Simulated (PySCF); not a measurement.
Gas-phase reaction: 4 CH3 + 2 C4H6 (butadiene) → 3 C4H8 (1-butene)

Method: PySCF energies plus ideal-gas RRHO corrections (1 bar). 'Table' is the NASA 1993 thermochemical table (part measured, part estimated). S°(298 K) at PBE0/def2-TZVP differs from the NASA 1993 table for C4H8 (1-butene) (-15 J/mol/K); whether the harmonic model or the table's entry is off was not settled. † marks an energy on the PBE0/def2-TZVP geometry and frequencies; other levels use their own. CCSD(T) freezes the core. 6-31G* has spherical d functions here. Open shells (unrestricted): CH3 (multiplicity 2); the rest are closed-shell singlets. B3LYP is the form with VWN-RPA correlation. CCSD(T) isn't extrapolated to the basis-set limit. The harmonic model lacks anharmonicity and excited electronic states, which grow with temperature; levels with a mode under 35 cm⁻¹ are left out. Internal rotation in C4H6 (butadiene), C4H8 (1-butene) is treated as a harmonic vibration of one conformer, which makes the entropy rough.

log10 K (1 bar standard state):

| T (K) | table | B3LYP/6-31G* | CCSD(T)/def2-SVP† | HF/def2-TZVP† |
|---|---|---|---|---|
| 800 | 30.6 | 26.3 | 28.0 | 9.1 |
| 1000 | 19.8 | 16.0 | 17.4 | 2.3 |
| 1200 | 12.7 | 9.2 | 10.4 | -2.2 |
| 2000 | -1.6 | -4.1 | -3.3 | -10.8 |
| 2500 | -5.8 | -7.9 | -7.2 | -13.3 |
Ten kJ in ΔG° is worth 0.65 decades in K at 800 K and 0.21 at 2500 K.
